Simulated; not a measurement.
Input (PBE0/STO-3G):

Input:
```yaml
crystal:
  periodic: [false, false, false]
  atoms:
    - {symbol: N, position_ang: [0.00000000, 0.00000000, 0.00000000]}
basis:
  gaussian:
    orbitals: STO-3G
hamiltonian:
  xc: {name: PBE0}
magnetization: {spin_polarized: true, initial_magnetization: 3}
scf: {lower_state_search: full}
```

Output:

```
Functional definition: PBE0
integrals: 0.00 GiB planned
15 factors; integrals over basis functions are off by at most 1.1e-6 eV
mean field: 0.04 GiB planned
mean field evaluation 1: about -1465.0322 eV, gradient 3.3e-10 eV
mean field evaluation 2: about -1465.0325 eV, gradient 7.8e-10 eV
mean field evaluation 4: about -1053.9575 eV, gradient 6.9e-10 eV
mean field evaluation 8: about -1053.9559 eV, gradient 1.1e-10 eV
mean field evaluation 16: about -1461.0733 eV, gradient 1.2e1 eV
mean field -1465.03248978 eV, -53.8389509647 hartree, gradient 0.0e0 eV, S^2 3.750000; 3 other end points of the search recorded, 0 dependent functions left out
reference -1465.03249499 eV, -53.8389511563 hartree; 5, 2 occupied and 0, 3 virtual orbitals, 15 factors
Total energy: -1465.03249499 eV, -53.8389511563 hartree
```
